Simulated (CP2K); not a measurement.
# [NH4]+ (SMILES [NH4+]): PBE0/TZV2P-MOLOPT-PBE0-GTH (core potential)

Aim: the vertical ionisation energy of [NH4]+ at PBE0/TZV2P-MOLOPT-PBE0-GTH (core potential), from 2 runs. 

Program for the calculation: CP2K 2026.2.

1 further run of the same task is left out (set aside as unsound or not needed).

## (1) The molecule

The species is [NH4]+ (5 atoms), meant as a singlet with charge +1. SMILES: `[NH4+]`. The shape is that of a PBE0-D4/def2-TZVP optimisation.

Bond lengths: N1–H2 1.024 Å, N1–H3 1.024 Å, N1–H4 1.024 Å, N1–H5 1.024 Å. Angles: H2–N1–H3 109.5°, H2–N1–H4 109.5°, H2–N1–H5 109.5°, H3–N1–H4 109.5°, H3–N1–H5 109.5°, H4–N1–H5 109.5°.

## (2) The energy at PBE0/TZV2P-MOLOPT-PBE0-GTH (core potential)

mol.inp reads:

```
&FORCE_EVAL
 METHOD Quickstep
 &DFT
  BASIS_SET_FILE_NAME BASIS_MOLOPT_UZH
  BASIS_SET_FILE_NAME BASIS_ADMM_UZH
  POTENTIAL_FILE_NAME POTENTIAL_UZH
  CHARGE 1
  # Quickstep
  &QS
   METHOD GPW
   EPS_DEFAULT 1.0E-10
  &END QS
  # real-space grids
  &MGRID
   CUTOFF 400
   REL_CUTOFF 50
   NGRIDS 4
  &END MGRID
  # no periodic images
  &POISSON
   PERIODIC NONE
   POISSON_SOLVER MULTIPOLE
  &END POISSON
  # SCF settings
  &SCF
   SCF_GUESS ATOMIC
   EPS_SCF 1.0E-06
   MAX_SCF 50
   &OT
    MINIMIZER DIIS
    PRECONDITIONER FULL_ALL
   &END OT
   &OUTER_SCF
    EPS_SCF 1.0E-06
    MAX_SCF 8
   &END OUTER_SCF
  &END SCF
  # exchange and correlation
  &XC
   &XC_FUNCTIONAL
    &PBE
     SCALE_X 0.75
     SCALE_C 1.0
    &END PBE
   &END XC_FUNCTIONAL
   &HF
    FRACTION 0.25
    &SCREENING
     EPS_SCHWARZ 1.0E-09
    &END SCREENING
    &MEMORY
     MAX_MEMORY 1050
    &END MEMORY
   &END HF
  &END XC
  &AUXILIARY_DENSITY_MATRIX_METHOD
   ADMM_TYPE ADMMS
   EXCH_CORRECTION_FUNC PBEX
  &END AUXILIARY_DENSITY_MATRIX_METHOD
  &PRINT
   &MOMENTS
    PERIODIC F
    REFERENCE COM
    MAX_MOMENT 1
   &END MOMENTS
   &MO_CUBES
    NLUMO 5
    NHOMO -1
    WRITE_CUBE F
   &END MO_CUBES
   &HIRSHFELD OFF
   &END HIRSHFELD
  &END PRINT
 &END DFT
 &SUBSYS
  &CELL
   ABC 8.5 8.5 8.6
   PERIODIC NONE
  &END CELL
  &COORD
   N      0.000010     0.000010     0.000000
   H      0.453330    -0.447860     0.801010
   H     -0.972430     0.216180     0.235210
   H      0.023940    -0.633460    -0.803650
   H      0.495160     0.865130    -0.232580
  &END COORD
  &TOPOLOGY
   &CENTER_COORDINATES
   &END CENTER_COORDINATES
  &END TOPOLOGY
  &KIND N
   BASIS_SET ORB TZV2P-MOLOPT-PBE0-GTH-q5
   BASIS_SET AUX_FIT admm-tzp-q5
   POTENTIAL GTH-PBE0-q5
  &END KIND
  &KIND H
   BASIS_SET ORB TZV2P-MOLOPT-PBE0-GTH-q1
   BASIS_SET AUX_FIT admm-tzp-q1
   POTENTIAL GTH-PBE0-q1
  &END KIND
 &END SUBSYS
&END FORCE_EVAL

&GLOBAL
 PROJECT mol
 RUN_TYPE ENERGY
 PRINT_LEVEL MEDIUM
&END GLOBAL
```

The run is started by

```bash
$ OMP_NUM_THREADS=1 cp2k.psmp -i mol.inp -o mol.out
```

Log:

```text
CP2K| version string:                                       CP2K version 2026.2
[...]
 GLOBAL| Method name                                                        CP2K
[...]
 GLOBAL| Run type                                                         ENERGY
[...]
 DFT| Spin restricted Kohn-Sham (RKS) calculation                            RKS
 DFT| Multiplicity                                                             1
[...]
 DFT| Charge                                                                   1
[...]
 FUNCTIONAL| PBE:
 QS| Method:                                                                 GPW
[...]
 QS| Density cutoff [a.u.]:                                                200.0
[...]
 QS| Relative density cutoff [a.u.]:                                        25.0
[...]
                             - Atoms:                                          5
[...]
                             - Spherical basis functions:                     85
[...]
 Number of electrons:                                                          8
[...]
     1 OT DIIS     0.15E+00    1.7     0.21624584       -10.2694131040 -1.03E+01
[...]
    17 OT DIIS     0.15E+00    1.4     0.00000075       -12.0722045145 -3.33E-11
  *** SCF run converged in    17 steps ***
[...]
  Overlap energy of the core charge distribution:               0.00000027368535
  Self energy of the core charge distribution:                -30.45575161566495
  Core Hamiltonian energy:                                      9.14395643381584
  Hartree energy:                                              12.97157297166911
  Exchange-correlation energy:                                 -2.86202009103121
  Hartree-Fock Exchange energy:                                -0.86996248701562
  Total energy:                                               -12.07220451454148
[...]
                     Mulliken Population Analysis
 #  Atom  Element  Kind  Atomic population                           Net charge
       1     N        1          4.742153                              0.257847
       2     H        2          0.814390                              0.185610
       3     H        2          0.814522                              0.185478
       4     H        2          0.814437                              0.185563
       5     H        2          0.814497                              0.185503
 # Total charge                              8.000000                  1.000000
[...]
  Dipole moment [Debye]
    X= -0.4146575E-03 Y=  0.2294402E-03 Z=  0.6418967E-04  Total=      0.0004782
[...]
 WARNING : did not converge in ot_eigensolver
 number of iterations          299  exceeded maximum
 current gradient / target gradient   9.7814680837710424E-004  /    1.0000000000000001E-005
[...]
 HOMO - LUMO gap [eV] :   17.628532
 ENERGY| Total FORCE_EVAL ( QS ) energy [hartree]            -12.072204514541479
[...]
```

Run time: 27 s. Hardware: 1 thread of Arm Neoverse V1, shared host; peak memory 0.65 GiB.

## (3) Doublet [NH4]2+, same level

qs.inp reads:

```
&FORCE_EVAL
    METHOD QS
    &DFT
        BASIS_SET_FILE_NAME BASIS_MOLOPT_UZH
        BASIS_SET_FILE_NAME BASIS_ADMM_UZH
        POTENTIAL_FILE_NAME POTENTIAL_UZH
        CHARGE 2
        MULTIPLICITY 2
        SPIN_POLARIZED T
        &QS
            METHOD GPW
            EPS_DEFAULT 1.0E-10
        &END QS
        &MGRID
            CUTOFF 400
            REL_CUTOFF 50
            NGRIDS 4
        &END MGRID
        &POISSON
            PERIODIC NONE
            POISSON_SOLVER MULTIPOLE
        &END POISSON
        &SCF
            SCF_GUESS ATOMIC
            EPS_SCF 1.0E-06
            MAX_SCF 30
            &OT ON
                MINIMIZER DIIS
                PRECONDITIONER FULL_SINGLE_INVERSE
            &END OT
            &OUTER_SCF
                EPS_SCF 1.0E-06
                MAX_SCF 5
            &END OUTER_SCF
        &END SCF
        &XC
            &XC_FUNCTIONAL
                &PBE
                    SCALE_X 0.75
                    SCALE_C 1.0
                &END PBE
            &END XC_FUNCTIONAL
            &HF
                FRACTION 0.25
                &SCREENING
                    EPS_SCHWARZ 1.0E-09
                    SCREEN_ON_INITIAL_P F
                &END SCREENING
                &INTERACTION_POTENTIAL
                    POTENTIAL_TYPE COULOMB
                &END INTERACTION_POTENTIAL
                &MEMORY
                    MAX_MEMORY 1050
                &END MEMORY
            &END HF
        &END XC
        &AUXILIARY_DENSITY_MATRIX_METHOD
            ADMM_TYPE ADMMS
            EXCH_CORRECTION_FUNC PBEX
        &END AUXILIARY_DENSITY_MATRIX_METHOD
        &PRINT
            &MOMENTS
                PERIODIC F
                REFERENCE COM
                MAX_MOMENT 1
            &END MOMENTS
            &MO_CUBES
                NLUMO 1
                NHOMO -1
                WRITE_CUBE F
            &END MO_CUBES
            &HIRSHFELD OFF
            &END HIRSHFELD
        &END PRINT
    &END DFT
    &SUBSYS
        &CELL
            ABC [angstrom] 8.5 8.5 8.6
            PERIODIC NONE
        &END CELL
        &COORD
            N      0.000010     0.000010     0.000000
            H      0.453330    -0.447860     0.801010
            H     -0.972430     0.216180     0.235210
            H      0.023940    -0.633460    -0.803650
            H      0.495160     0.865130    -0.232580
        &END COORD
        &TOPOLOGY
            &CENTER_COORDINATES
            &END CENTER_COORDINATES
        &END TOPOLOGY
        &KIND N
            BASIS_SET ORB TZV2P-MOLOPT-PBE0-GTH-q5
            BASIS_SET AUX_FIT admm-tzp-q5
            POTENTIAL GTH-PBE0-q5
        &END KIND
        &KIND H
            BASIS_SET ORB TZV2P-MOLOPT-PBE0-GTH-q1
            BASIS_SET AUX_FIT admm-tzp-q1
            POTENTIAL GTH-PBE0-q1
        &END KIND
    &END SUBSYS
&END FORCE_EVAL

&GLOBAL
    PROJECT_NAME qs
    RUN_TYPE ENERGY
    PRINT_LEVEL MEDIUM
&END GLOBAL
```

The run is started by

```bash
$ OMP_NUM_THREADS=1 cp2k.psmp -i qs.inp > qs.out 2>&1
```

Log:

```text
CP2K| version string:                                       CP2K version 2026.2
[...]
 GLOBAL| Method name                                                        CP2K
[...]
 GLOBAL| Run type                                                         ENERGY
[...]
 DFT| Spin unrestricted (spin-polarized) Kohn-Sham calculation               UKS
 DFT| Multiplicity                                                             2
[...]
 DFT| Charge                                                                   2
[...]
 FUNCTIONAL| PBE:
 QS| Method:                                                                 GPW
[...]
 QS| Density cutoff [a.u.]:                                                200.0
[...]
 QS| Relative density cutoff [a.u.]:                                        25.0
[...]
                             - Atoms:                                          5
[...]
                             - Spherical basis functions:                     85
[...]
 Number of electrons:                                                          4
[...]
     1 OT DIIS     0.80E-01    4.1     0.12908920        -9.5390066796 -9.54E+00
[...]
     9 OT DIIS     0.80E-01    3.6     0.00000029       -11.1015179973 -1.09E-09
  *** SCF run converged in     9 steps ***
[...]
  Overlap energy of the core charge distribution:               0.00000027368535
  Self energy of the core charge distribution:                -30.45575161566495
  Core Hamiltonian energy:                                      8.75317460358401
  Hartree energy:                                              13.94661505838832
  Exchange-correlation energy:                                 -2.56535154034011
  Hartree-Fock Exchange energy:                                -0.78020477690909
  Total energy:                                               -11.10151799725647
[...]
                     Mulliken Population Analysis
 #  Atom  Element  Kind  Atomic population (alpha,beta) Net charge  Spin moment
       1     N        1         2.533776     1.874102     0.592121     0.659674
       2     H        2         0.366506     0.281450     0.352044     0.085056
       3     H        2         0.366623     0.281296     0.352081     0.085326
       4     H        2         0.366552     0.281473     0.351975     0.085080
       5     H        2         0.366543     0.281679     0.351778     0.084864
 # Total charge and spin        4.000000     3.000000     2.000000     1.000000
[...]
  Dipole moment [Debye]
    X= -0.1296474E-02 Y= -0.7580952E-04 Z=  0.2992000E-03  Total=      0.0013327
[...]
 HOMO - LUMO gap [eV] :    4.126521
 ENERGY| Total FORCE_EVAL ( QS ) energy [hartree]            -11.101517997256474
[...]
```

Wall time 2.4 min (1 thread of Arm Neoverse V1, shared host); peak memory 0.85 GiB.

## (4) Outcome

At PBE0/TZV2P-MOLOPT-PBE0-GTH (core potential):

```
                                            quantity         value
                        singlet [NH4]+: total energy  -12.07220 Eh
                         singlet [NH4]+: HOMO energy     -22.77 eV
                         singlet [NH4]+: LUMO energy      -5.15 eV
                       singlet [NH4]+: HOMO–LUMO gap      17.63 eV
                       doublet [NH4]2+: total energy  -11.10152 Eh
 doublet [NH4]2+: HOMO energy (highest over α and β)     -34.12 eV
  doublet [NH4]2+: LUMO energy (lowest over α and β)     -29.99 eV
                               doublet [NH4]2+: ⟨S²⟩         0.752
vertical ionisation energy (to the doublet dication)     26.414 eV
```

Removing an electron at fixed nuclei costs 26.41 eV (2549 kJ/mol). The negative HOMO energy of the first species, 22.77 eV, lies 3.64 eV below that difference.
